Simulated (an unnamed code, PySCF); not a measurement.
System: CS₂, net charge 0, triplet state. This is an excited triplet: at this geometry the singlet lies 1.06 eV lower at RI-MP2/CBS(aug-cc-pV(T+d)Z,aug-cc-pV(Q+d)Z)+[CCSD(T)-MP2]/aug-cc-pV(T+d)Z. 
Coordinates optimised at B3LYP-D3(BJ)/def2-TZVP (unnamed code):
```
C
S 1 1.6250
S 1 1.6250 2 126.12
```
Charge 0, spin multiplicity 3.

Dipole moments at this geometry, in debye (magnitudes).

```tsv
level	program	dipole (D)
r2SCANh/def2-TZVPD	unnamed code	?
r2SCAN0/def2-TZVPD	unnamed code	0.46
PW6B95/def2-TZVPD	PySCF	0.47
CAM-B3LYP/def2-TZVPD	unnamed code	0.51
LC-wPBE/def2-TZVPD	unnamed code	0.56
CCSD(T)/aug-cc-pV(D+d)Z	unnamed code	?
```

Question: Some entries are withheld; supply them.

Answer: 
- r2SCANh/def2-TZVPD, dipole (D): 0.44
- CCSD(T)/aug-cc-pV(D+d)Z, dipole (D): 0.49
